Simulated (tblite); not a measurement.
C5H13P.
InChI=1S/C5H13P/c1-5(2,3)6-4/h6H,1-4H3

Computed values, GFN2-xTB/tblite, gas phase, harmonic and unscaled. This tight-binding method is rough: wavenumbers can miss measured ones by several per cent, in bad cases by 10 to 20. Modes of hydrogen on phosphorus can be 10 to 20 % off.

Harmonic wavenumbers (cm⁻¹): 53.5, 161.1, 186.9, 217.6, 232.2, 247.9, 280.3, 295.1, 350.9, 385.6, 398.8, 602.6, 726.3, 746.1, 834.0, 857.3, 878.7, 958.6, 962.5, 964.2, 985.5, 1026.3, 1029.8, 1199.3, 1225.6, 1236.5, 1314.5, 1403.2, 1404.1, 1424.1, 1444.9, 1456.5, 1487.5, 1489.3, 1492.1, 1502.4, 1506.3, 1512.8, 2231.3, 2999.9, 3002.4, 3004.1, 3007.6, 3008.5, 3010.2, 3014.0, 3014.7, 3015.9, 3021.0, 3022.5, 3032.2.

A = 3676, B = 2056, C = 1899 MHz; mass 104.075 u (most abundant isotopes); point group C1, symmetry number 1.

Problem. What is the zero-point energy?

Solution. ½Σν̃ = 36433 cm⁻¹ = 104.17 kcal/mol.

Problem. Entropy at 350 K, 1 bar (ideal gas, RRHO, classical rotation)?

Solution. Translation 40.66, rotation 27.98, vibration 28.29: S = 96.9 cal/(mol K).

Problem. And Cp and H(350 K) − H(0)?

Solution. Cp = 39.94 cal/(mol K), of which vibrations give 31.99 (their classical limit is 51 R = 101.3); H(350 K) − H(0) = 8.29 kcal/mol without the zero-point energy, 5.51 from vibrations.

Problem. What must be added to the electronic energy to get the Gibbs energy at 350 K and 1 bar?

Solution. ZPE + [H(350 K) − H(0)] − T·S = 104.17 + 8.29 − 33.93 = 78.53 kcal/mol.

Problem. Which modes carry the vibrational entropy at 350 K?

Solution. 53.5 cm⁻¹: 5.00; 161.1 cm⁻¹: 2.84; 186.9 cm⁻¹: 2.56; 217.6 cm⁻¹: 2.27; 232.2 cm⁻¹: 2.15; 247.9 cm⁻¹: 2.03 cal/(mol K); the other 45 give 11.43 together.

Problem. Blend soft modes into free rotors: weight 1/[1 + (100 cm⁻¹/ν̃)⁴] for the oscillator and the rest for a rotor with moment μB/(μ + B), μ = h/(8π²ν), B = 10⁻⁴⁴ kg m². What vibrational entropy results?

Solution. 26.99 cal/(mol K) in place of 28.29, which changes −T·S at 350 K by +0.45 kcal/mol.

Hindered rotation and anharmonicity are outside this model. The structure is chiral; the term R ln 2 for an equal mix with its mirror image is left out.

On an Arm Neoverse N1 with one thread, shared host, this took 0.87 s wall. The figure is for the frequency step alone.

The values belong to the conformer `[CH3:1][PH:2][C:3]([CH3:4])([CH3:5])[CH3:6]`: C1–P2–C3–C4 76°.
